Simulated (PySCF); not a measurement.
# CHCl (SMILES [CH]Cl): UCISD/STO-3G

What is the vertical triplet–singlet gap of CHCl at UCISD/STO-3G? Input form: a Python script.

The results are computed with PySCF 2.14.0.

11 further runs of the same task are left out: 1 that didn't finish, 10 set aside as unsound or not needed.

## Step 1: Starting point

The species is CHCl (3 atoms), meant as a triplet with charge 0. As SMILES, `[CH]Cl`. The shape is that of a GFN2-xTB optimisation.

Bond lengths: C1–Cl2 1.629 Å, C1–H3 1.069 Å. Angles: Cl2–C1–H3 126.4°.

## Step 2: The energy at UCISD/STO-3G

Input file input.py:

```python
from pyscf import gto, ci

mol = gto.M(
    atom='C -0.219390 -0.345910 -0.155120; Cl 1.166020 -0.020350 0.636770; H -0.946630 0.366260 -0.481650',
    charge=0,
    verbose=3,
    basis='sto-3g',
    spin=2,
    max_memory=1860,
)

mf = mol.UHF()
mf.conv_tol = 1e-10
mf.kernel()
if not mf.converged:
    mf = mf.newton().run(mf.mo_coeff, mf.mo_occ)

cisd = ci.CISD(mf, frozen=6)
cisd.kernel()
e_final = cisd.e_tot
print('E(%s) = %.9f' % ('CISD', e_final))
```

Command:

```sh
$ OMP_NUM_THREADS=1 python input.py
```

Standard output:

```text
WARN: HOMO 0.0299522767280036 >= LUMO -0.0941525553150019

converged SCF energy = -492.434155252422  <S^2> = 2.0137007  2S+1 = 3.0091199
E(UCISD) = -492.4768134823761  E_corr = -0.04265822995445265
E(CISD) = -492.476813482
```

Wall time 0.56 s (1 thread of Arm Neoverse V2, shared host); peak memory 0.12 GiB.

## Step 3: The singlet

Input file input.py:

```python
from pyscf import gto, scf, ci

molecule = gto.M(
    atom=[
    ('C', (-0.219390, -0.345910, -0.155120)),
    ('Cl', (1.166020, -0.020350, 0.636770)),
    ('H', (-0.946630, 0.366260, -0.481650)),
],
    basis='sto-3g',
    spin=0,
    verbose=3,
    max_memory=1860,
)

calc0 = scf.RHF(molecule)
calc0.conv_tol = 1e-10
calc0.kernel()
if not calc0.converged:
    calc0 = calc0.newton().run(calc0.mo_coeff, calc0.mo_occ)

cisd = ci.CISD(calc0, frozen=6)
cisd.kernel()
e_tot = cisd.e_tot
print('E(%s) = %.9f' % ('CISD', e_tot))
```

Command:

```sh
$ OMP_NUM_THREADS=1 python input.py
```

Standard output:

```text
converged SCF energy = -492.364666712196
E(RCISD) = -492.4291072077508  E_corr = -0.06444049555473841
E(CISD) = -492.429107208
```

Run time: 0.5 s. Hardware: 1 thread of Arm Neoverse V2, shared host; peak memory 0.1 GiB.

## Step 4: Results

Level: UCISD/STO-3G, 6 core orbitals frozen.

| quantity | value |
| --- | --- |
| triplet: total energy | -492.47681 Eh |
| triplet: dipole moment (Hartree–Fock density) | 1.42 D |
| triplet: HOMO energy (Hartree–Fock orbitals) (highest over α and β) | -8.90 eV |
| triplet: LUMO energy (Hartree–Fock orbitals) (lowest over α and β) | 7.09 eV |
| triplet: correlation energy (6 core orbitals frozen) | -42.7 mEh |
| triplet: ⟨S²⟩ of the reference determinant | 2.014 |
| singlet: total energy | -492.42911 Eh |
| singlet: dipole moment (Hartree–Fock density) | 1.75 D |
| singlet: HOMO energy (Hartree–Fock orbitals) | -7.55 eV |
| singlet: LUMO energy (Hartree–Fock orbitals) | 5.46 eV |
| singlet: HOMO–LUMO gap (Hartree–Fock orbitals) | 13.00 eV |
| singlet: correlation energy (6 core orbitals frozen) | -64.4 mEh |
| vertical energy of the singlet above the triplet | 1.298 eV |

What this shows: At this shape the singlet lies 1.30 eV (125 kJ/mol) above the triplet. In a minimal basis such a difference can be off by several eV, whatever the method. Mulliken charges (triplet) of the mean-field density run from -0.09 on Cl2 to +0.09 on H3; they depend strongly on the basis.
